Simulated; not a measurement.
Input:

Input:
```yaml
crystal:
  periodic: [false, false, false]
  atoms:
    - {symbol: O, position_ang: [0.08242012, -0.65307308, -0.27251841]}
    - {symbol: C, position_ang: [0.05944358, 0.81611492, 0.02420122]}
    - {symbol: C, position_ang: [1.27962424, -1.22791635, 0.11217570]}
    - {symbol: C, position_ang: [-1.41575988, 1.14327758, 0.16617260]}
    - {symbol: H, position_ang: [0.38802558, 1.28228298, -0.93384472]}
    - {symbol: H, position_ang: [1.20119300, -2.32198246, -0.00706601]}
    - {symbol: H, position_ang: [2.13924714, -0.88864672, -0.50001802]}
    - {symbol: H, position_ang: [1.53362274, -0.98388112, 1.15823764]}
    - {symbol: H, position_ang: [-2.08405563, 0.76161145, -0.64762280]}
    - {symbol: H, position_ang: [-1.83735447, 0.75179719, 1.10337251]}
    - {symbol: H, position_ang: [-1.53988680, 2.23454646, 0.19179143]}
basis:
  gaussian:
    orbitals: cc-pVTZ
total_charge: -1
magnetization: {spin_polarized: false}
correlation: {method: ccsd_t, electrons: outside_noble_gas}
```

**Question.** What final total energy does it print?

**Answer.** -193.33592 Eh (CCSD(T)/cc-pVTZ). The basis has 218 functions. The run takes roughly 5 core-minutes.

It need not be the lowest isomer of its formula. Whether it binds its extra electron was not tested at this geometry.
